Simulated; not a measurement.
in.yaml

```yaml
crystal:
  periodic: [false, false, false]
  atoms:
    - {symbol: N, position_ang: [0.000000, 0.000000, 0.196004]}
    - {symbol: C, position_ang: [0.000000, 0.000000, -1.388996]}
    - {symbol: H, position_ang: [0.000000, 0.000000, 1.192993]}
basis:
  gaussian: {orbitals: 6-31G, fitting: {mean_field: def2-universal-jkfit}}
magnetization: {spin_polarized: false}
correlation: {method: bccd, electrons: outside_noble_gas}
output: {forces: true}
```

```sh
$ dft run in.yaml --threads 1 --pin off --events-out ev --progress --plain --max-ram 2393MiB
```

Output:

```
170 factors; integrals over basis functions are off by at most 2.2e-2 eV
mean field evaluation 1: about -2516.8316 eV, gradient 3.7e1 eV
mean field evaluation 2: about -2509.4410 eV, gradient 7.0e1 eV
mean field evaluation 4: about -2520.4822 eV, gradient 8.2e-1 eV
mean field evaluation 8: about -2516.8316 eV, gradient 3.7e1 eV
mean field -2520.48632382 eV, -92.6261639533 hartree, gradient 2.2e-6 eV, S^2 0.000000; 0 other end points of the search recorded, 0 dependent functions left out; unrestricted orbitals would lower it
mean field evaluation 16: about -2521.6756 eV, gradient 2.0e0 eV
mean field evaluation 32: about -2520.7543 eV, gradient 1.8e0 eV
mean field evaluation 64: about -2521.7860 eV, gradient 4.3e-3 eV
mean field evaluation 96: about -2521.3887 eV, gradient 3.9e0 eV
unrestricted determinant -2521.78601964 eV, -92.6739268938 hartree, S^2 1.2768
2 core orbitals not correlated: weight in the atoms' cores, before any rotation towards them, 1.000 or more for the frozen orbitals, at most 0.000 for the correlated occupied ones
reference -2520.48632382 eV, -92.6261639533 hartree; 5, 5 occupied and 13, 13 virtual orbitals, 170 factors
second order -7.41399727 eV of doubles, -0.00000000 eV of singles
cycle   1  -5.10448825 eV  change     2.3e0 eV  update   2.6e-1
cycle   2  -6.46910358 eV  change    -1.4e0 eV  update   2.6e-1
cycle   3  -6.73170928 eV  change   -2.6e-1 eV  update   4.8e-2
cycle   4  -6.76764286 eV  change   -3.6e-2 eV  update   2.7e-2
cycle   5  -6.81235362 eV  change   -4.5e-2 eV  update   9.7e-3
cycle   6  -6.81323505 eV  change   -8.8e-4 eV  update   2.9e-3
cycle   7  -6.81036510 eV  change    2.9e-3 eV  update   8.2e-4
cycle   8  -6.81095121 eV  change   -5.9e-4 eV  update   2.3e-4
cycle   9  -6.81114766 eV  change   -2.0e-4 eV  update   5.5e-5
cycle  10  -6.81116974 eV  change   -2.2e-5 eV  update   1.9e-5
cycle  11  -6.81119824 eV  change   -2.8e-5 eV  update   6.3e-6
cycle  12  -6.81120074 eV  change   -2.5e-6 eV  update   2.2e-6
cycle  13  -6.81120128 eV  change   -5.5e-7 eV  update   5.8e-7
WARN: the results are in doubt because among natural orbitals full CI differs from the method by -0.453 eV
the calculation of the forces begins
Total energy: -2527.29752510 eV, -92.8764709836 hartree
Atom 0 at     0.000000     0.000000     0.196004 Å, force    -0.000000     0.000000   -13.343885 eV/Å
Atom 1 at     0.000000     0.000000    -1.388996 Å, force     0.000000    -0.000000    12.270951 eV/Å
Atom 2 at     0.000000     0.000000     1.192993 Å, force     0.000000    -0.000000     1.072933 eV/Å
Dipole moment:    -0.000000    -0.000000     0.430941 e Å
In doubt: among natural orbitals full CI differs from the method by -0.453 eV
```

Forces (eV/Å):
```
N     0.000   0.000 -13.344
C     0.000   0.000  12.271
H     0.000   0.000   1.073
```

Ran on 1 thread of Arm Neoverse V2, shared host: 0.42 s wall, 0.06 GiB peak host memory.
